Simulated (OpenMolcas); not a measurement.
# AlH2O (SMILES [O][AlH2]), step by step, part 2 of 4

OpenMolcas 26.06. The steps go on from the part before.

### 4 An energy scan at CASPT2(3,3)/ANO-R1 (sfX2C, ipea shift 0.25 Eh, pt2 variant SS) (run 3)

Input file step3.inp:

```
>>> EXPORT MOLCAS_PRINT=2
>>> COPY $CurrDir/step2.RasOrb $Project.RasOrb
>>> ForEach K in (1, 2, 3, 4, 5, 6, 7, 8, 9)
&GATEWAY
Coord=$CurrDir/point$K.xyz
Basis=ANO-R1
Group=NoSym
&SEWARD
&RASSCF
FileOrb=$Project.RasOrb
Spin=2
Nactel=3 0 0
Inactive=10
Ras2=3
OrbListing=Nothing
&CASPT2
Imaginary=0.2
Frozen=6
>>> EndDo
```

The run is started by

```
export MOLCAS_MEM=1860
pymolcas step3.inp > step3.log
```

Standard output:

```text
--- Start Module: gateway ---

                                              &GATEWAY

                       available to each process: 1.9 GB of memory, 1 thread

++    Symmetry information:
      ---------------------

                    Character Table for C1

                             E
                    a        1  x, y, xy, Rz, z, xz, Ry, yz, Rx, I
--

++    Basis set information:
      ----------------------

      Basis set label: O.ANO-R...3S2P1D.

      Electronic valence basis set:
      ------------------
      Associated Effective Charge   8.000000 au
      Associated Actual Charge      8.000000 au
      Nuclear Model: Finite nucleus - Gaussian distribution
        Gaussian exponent, Xi/bohr**(-2):  5.86314E+08

      Shell  nPrim  nBasis  Cartesian Spherical Contaminant
         s      13       3        X
         p       8       2        X
         d       4       1                 X

      Basis set label: AL.ANO-R...4S3P1D.

      Electronic valence basis set:
      ------------------
      Associated Effective Charge  13.000000 au
      Associated Actual Charge     13.000000 au
      Nuclear Model: Finite nucleus - Gaussian distribution
        Gaussian exponent, Xi/bohr**(-2):  4.43360E+08

      Shell  nPrim  nBasis  Cartesian Spherical Contaminant
         s      16       4        X
         p      11       3        X
         d       7       1                 X

      Basis set label: H.ANO-R...2S1P.

      Electronic valence basis set:
      ------------------
      Associated Effective Charge   1.000000 au
      Associated Actual Charge      1.000000 au
      Nuclear Model: Finite nucleus - Gaussian distribution
        Gaussian exponent, Xi/bohr**(-2):  2.12482E+09

      Shell  nPrim  nBasis  Cartesian Spherical Contaminant
         s       7       2        X
         p       4       1        X
--

++    Molecular structure info:
      -------------------------

                    ************************************************
                    **** Cartesian Coordinates / bohr, angstrom ****
                    ************************************************

     Center  Label                x              y              z                     x              y              z
        1      O1              -0.100552      -1.691826       2.460575             -0.053210      -0.895276       1.302080
        2      AL2             -0.197495      -0.017151      -0.339622             -0.104510      -0.009076      -0.179720
        3      H3              -2.172429      -0.681813      -2.033345             -1.149600      -0.360800      -1.076000
        4      H4               1.918620       2.055689      -0.689032              1.015290       1.087824      -0.364620

                    ***************************************
                    *    InterNuclear Distances / bohr    *
                    ***************************************

               1 O1            2 AL2           3 H3            4 H4
    1 O1       0.000000
    2 AL2      3.264205        0.000000
    3 H3       5.050556        2.685301        0.000000
    4 H4       5.295371        2.982734        5.102723        0.000000

                    *******************************************
                    *    InterNuclear Distances / angstrom    *
                    *******************************************

               1 O1            2 AL2           3 H3            4 H4
    1 O1       0.000000
    2 AL2      1.727343        0.000000
    3 H3       2.672639        1.421000        0.000000
    4 H4       2.802190        1.578395        2.700245        0.000000

                    **************************************
                    *    Valence Bond Angles / degree    *
                    **************************************
                          Atom centers                 Phi
                      3 H3       2 AL2      4 H4       128.31
--

            Nuclear Potential Energy             44.35104512 au

--- Stop Module: gateway /rc=_RC_ALL_IS_WELL_ ---

--- Start Module: seward ---

                                              &SEWARD

                       available to each process: 1.9 GB of memory, 1 thread

               SEWARD will generate:
                  Multipole Moment integrals up to order  2
                  Kinetic Energy integrals
                  Nuclear Attraction integrals (finite nuclei - Gaussian type)
                  One-Electron Hamiltonian integrals
                  Velocity integrals
                  Relativistic X2C integrals
                  Orbital angular momentum around ( -0.1599  -0.5810   0.6101 )
                  Velocity quadrupole around ( -0.1599  -0.5810   0.6101 )
                  Atomic mean-field integrals
                  Two-Electron Repulsion integrals

                   Integrals are discarded if absolute value <: 1.00E-14
                   Integral cutoff threshold is set to       <: 1.00E-16

            Nuclear Potential Energy             44.35104512 au

      Basis set specifications :
      Symmetry species         a
      Basis functions           42

--- Stop Module: seward /rc=_RC_ALL_IS_WELL_ ---
--- Module seward spent 3 seconds ---

--- Start Module: rasscf ---

                                              &RASSCF

                       available to each process: 1.9 GB of memory, 1 thread

      Header of the ONEINT file:
      --------------------------

      OrdInt status: non-squared

[... 87 lines left out ...]
      Convergence after 15 iterations
[... 12 lines left out ...]
      conf/sym  111     Coeff  Weight
[... 14 lines left out ...]
      RASSCF energy for state  1                   -318.40737949
[... 42 lines left out ...]
      Dipole Moment (debye):
[... 121 lines left out ...]
      Imaginary shift                            0.20
[... 49 lines left out ...]
      Total energy:            -318.6031413020
[... 258 lines left out ...]
                                         RASSCF iterations: Energy and convergence statistics
[... 21 lines left out ...]
      energy=    -318.415185
[... 11 lines left out ...]
++    Final optimization conditions:
[... 17 lines left out ...]
      Von Neumann Entropy (Root   1) =  0.59830
[... 106 lines left out ...]
 ###    WARNING: User changed nr of frozen orbitals.                         ###
[... 87 lines left out ...]
      Reference energy:        -318.4151854429
[... 186 lines left out ...]
      Nuclear repulsion energy =   43.31259726
[... 88 lines left out ...]
      printout of CI-coefficients larger than  0.05 for root  1
[... 9 lines left out ...]
      *                                                    Final results                                                     *
[... 19 lines left out ...]
::    RASSCF root number  1 Total energy:   -318.41084330
[... 95 lines left out ...]
      Spin density orbitals for root   1 are written to the SPDORB.1 file
[... 97 lines left out ...]
  FINAL CASPT2 RESULT:
[... 31 lines left out ...]
::    CASPT2 Root  1     Total energy:   -318.60465032
[... 243 lines left out ...]
      Note: transformation to natural orbitals
[... 8 lines left out ...]
      Natural orbitals and occupation numbers for root  1
[... 20 lines left out ...]
      Final state energy(ies):
[... 97 lines left out ...]
      Natural orbitals for root   1 are written to the RASORB.1 file
[... 72 lines left out ...]
 Compute H0 matrices for state    1
[... 33 lines left out ...]
      Reference weight:           0.94189
[... 257 lines left out ...]
      Convergence after 10 iterations
[... 12 lines left out ...]
      conf/sym  111     Coeff  Weight
[... 14 lines left out ...]
      RASSCF energy for state  1                   -318.36626378
[... 42 lines left out ...]
      Dipole Moment (debye):
[... 119 lines left out ...]
      Imaginary shift                            0.20
[... 49 lines left out ...]
      Total energy:            -318.5575469367
[... 248 lines left out ...]
                                         RASSCF iterations: Energy and convergence statistics
[... 21 lines left out ...]
      energy=    -318.336670
[... 15 lines left out ...]
++    Final optimization conditions:
[... 17 lines left out ...]
      Von Neumann Entropy (Root   1) =  0.98157
[... 106 lines left out ...]
 ###    WARNING: User changed nr of frozen orbitals.                         ###
[... 86 lines left out ...]
      Reference energy:        -318.3366701642
[... 186 lines left out ...]
      Nuclear repulsion energy =   41.03767052
[... 88 lines left out ...]
      printout of CI-coefficients larger than  0.05 for root  1
[... 13 lines left out ...]
      *                                                    Final results                                                     *
[... 19 lines left out ...]
::    RASSCF root number  1 Total energy:   -318.31831324
[... 95 lines left out ...]
      Spin density orbitals for root   1 are written to the SPDORB.1 file
[... 96 lines left out ...]
  FINAL CASPT2 RESULT:
[... 30 lines left out ...]
::    CASPT2 Root  1     Total energy:   -318.51368182
[... 243 lines left out ...]
      Note: transformation to natural orbitals
[... 9 lines left out ...]
      Natural orbitals and occupation numbers for root  1
[... 20 lines left out ...]
      Final state energy(ies):
[... 97 lines left out ...]
      Natural orbitals for root   1 are written to the RASORB.1 file
[... 72 lines left out ...]
 Compute H0 matrices for state    1
[... 32 lines left out ...]
      Reference weight:           0.93639
[... 258 lines left out ...]
      Convergence after  8 iterations
[... 12 lines left out ...]
      conf/sym  111     Coeff  Weight
[... 14 lines left out ...]
      RASSCF energy for state  1                   -318.31689816
[... 42 lines left out ...]
      Dipole Moment (debye):
[... 32 lines left out ...]
++    Static properties:
      ------------------

      LoProp Charges per center

                   O1       AL2      H3       H4
      Nuclear      8.0000  13.0000   1.0000   1.0000
      Electronic  -8.4418 -12.3839  -0.9978  -1.1764

      Total       -0.4418   0.6161   0.0022  -0.1764
--

      Natural Bond Order analysis for root number:  1

++    Natural Bond Order analysis
      ---------------------------
      Based on LoProp computed density
      -------------------------------------------------------------------------------------
      Atom A       Atom B       Bond Order
      -------------------------------------------------------------------------------------
      NBO located      1.000 non-bonded electrons on atom O1
      NBO located      0.995 non-bonded electrons on atom AL2
      NBO located      1.000 non-bonded electrons on atom AL2
      NBO located      1.000 non-bonded electrons on atom AL2
      NBO located      0.998 non-bonded electrons on atom AL2
      NBO located      0.999 non-bonded electrons on atom AL2
      The remaining    6.157 electrons are to be considered as diffuse
--

--

      Average orbitals are written to the RASORB file
      Natural orbitals for root   1 are written to the RASORB.1 file
      Spin density orbitals for root   1 are written to the SPDORB.1 file

--- Stop Module: rasscf /rc=_RC_ALL_IS_WELL_ ---
--- Module rasscf spent 1 second ---

--- Start Module: caspt2 ---

                                              &CASPT2

                       available to each process: 1.9 GB of memory, 1 thread

 ###############################################################################
 ###    WARNING: User changed nr of frozen orbitals.                         ###
 ###############################################################################

++    Wave function specifications:
      -----------------------------

      Number of closed shell electrons           8
      Number of electrons in active shells       3
      Max number of holes in RAS1 space          0
      Max number of electrons in RAS3 space      0
      Number of inactive orbitals                4
      Number of active orbitals                  3
      Number of secondary orbitals              29
      Spin quantum number                      0.5
      State symmetry                             1
      Number of CSFs                             8
      Number of CASSCF root(s) available         1
      CASPT2 state passed to geometry opt.       1
      A file JOBMIX will be created
      This is a CASSCF or RASSCF reference function
--

++    Orbital specifications:
      -----------------------

      Symmetry species                           1
                                                 a
      Frozen orbitals                            6
      Inactive orbitals                          4
      Active orbitals                            3
      Secondary orbitals                        29
      Deleted orbitals                           0
      Number of basis functions                 42
--

++    CASPT2 specifications:
      ----------------------

      Type of calculation                        SS-CASPT2
      Fock operator                              state-specific
      IPEA shift                                 0.25
      Real shift                                 0.00
      Imaginary shift                            0.20
      The input orbitals will be transformed to quasi-canonical
--

--------------------------------------------------------------------------------
 Estimated memory requirements:
  POLY3 :                   250248
  RHS:                      263038
  SIGMA :                   270880
  PRPCTL:                        0
 Available workspace:    232489796

++ CASPT2 computation for group   1

********************************************************************************
 Multi-State initialization phase begins for group   1
--------------------------------------------------------------------------------
********************************************************************************
 Compute H0 matrices for state    1
--------------------------------------------------------------------------------
--------------------------------------------------------------------------------
 H0 matrices have been computed.

********************************************************************************
  CASPT2 EQUATION SOLUTION
--------------------------------------------------------------------------------

  Total nr of CASPT2 parameters:
   Before reduction:       25155
   After  reduction:       22994

 Variance of |WF0>:       0.7276506861

 The contributions to the second order correlation energy in atomic units.
-----------------------------------------------------------------------------------------------------------------------------
  IT.      VJTU        VJTI        ATVX        AIVX        VJAI        BVAT        BJAT        BJAI        TOTAL       RNORM
-----------------------------------------------------------------------------------------------------------------------------
   1    -0.000002   -0.000855   -0.000012   -0.022695   -0.012857   -0.001627   -0.040495   -0.115464   -0.194008    0.002602
   2    -0.000002   -0.000874   -0.000012   -0.022837   -0.012895   -0.001631   -0.040555   -0.115486   -0.194292    0.000319
   3    -0.000002   -0.000875   -0.000012   -0.022843   -0.012896   -0.001631   -0.040561   -0.115486   -0.194306    0.000038
   4    -0.000002   -0.000875   -0.000012   -0.022843   -0.012896   -0.001631   -0.040560   -0.115486   -0.194304    0.000005
-----------------------------------------------------------------------------------------------------------------------------

  FINAL CASPT2 RESULT:

      Reference energy:        -318.3168981637
      E2 (Non-variational):      -0.1943038295
      Shift correction:          -0.0013380589
      E2 (Variational):          -0.1956418883
      Total energy:            -318.5125400520
      Residual norm:              0.0000007359
      Reference weight:           0.93662

      Contributions to the CASPT2 correlation energy
      Active & Virtual Only:         -0.0016426458
      One Inactive Excited:          -0.0634041581
      Two Inactive Excited:          -0.1292570256

++ Denominators, etc.
--------------------------------------------------------------------------------------------------------------
 Report on small energy denominators, large coefficients, and large energy contributions.
CASE  SYMM ACTIVE-MIX  NON-ACTIVE INDICES          DENOMINATOR     RHS VALUE       COEFFICIENT     CONTRIBUTION
VJTU     1  Mu1.0001  In1.009                       0.28430397      0.00006105     -0.00023304     -0.00000001
VJTU     1  Mu1.0001  In1.010                       0.28158013      0.00000001     -0.00000003     -0.00000000
ATVX     1  Mu1.0001  Se1.014                       0.26251600      0.00000001     -0.00000002     -0.00000000
[... 10 lines of this table left out ...]
BJAIM    1  Se1.014 In1.009 Se1.017 In1.010         1.40284905      0.04030227     -0.02801040     -0.00112888
--

   (Skipping property calculation,
    use PROP keyword to activate)
--

  Total CASPT2 energies:
::    CASPT2 Root  1     Total energy:   -318.51254005

  A NEW JOBIPH FILE NAMED 'JOBMIX' IS PREPARED.
********************************************************************************
--- Stop Module: caspt2 /rc=_RC_ALL_IS_WELL_ ---

>>> END FOREACH

.##################.
.# Happy landing! #.
.##################.

    Timing: Wall=54.42 User=42.77 System=10.55
```

It took 55 s on 1 thread of AMD EPYC 7R43 (Zen 3), shared host; peak memory 0.38 GiB.

The scan, from its lowest point:

```
H3–Al2 (Å)  energy (kJ/mol)
     1.421             17.8
     1.578              0.0
     1.736             13.9
     1.973             61.7
     2.289            137.6
     2.683            216.8
     3.157            252.7
     3.788            254.2
     4.735            255.7
```

[end of part 2 of 4]
